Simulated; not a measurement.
Input:

Input:
```yaml
crystal:
  periodic: [false, false, false]
  atoms:
    - {symbol: C, position_ang: [-0.01834054, -0.04095923, -1.20035978]}
    - {symbol: C, position_ang: [0.00307410, 0.01730012, 0.18214472]}
    - {symbol: N, position_ang: [0.02261523, 0.11860536, 1.35580394]}
    - {symbol: H, position_ang: [0.88544576, -0.36826819, -1.70388387]}
    - {symbol: H, position_ang: [-0.95215375, -0.32001471, -1.67745335]}
basis:
  gaussian:
    orbitals: cc-pVQZ
hamiltonian:
  xc: pbe
total_charge: -1
magnetization: {spin_polarized: false}
correlation: {method: rpa, electrons: outside_noble_gas}
```

### Question
Which total energy does the run end on?

### Answer
-132.21456 Eh (RPA@PBE/cc-pVQZ). The basis has 225 functions.
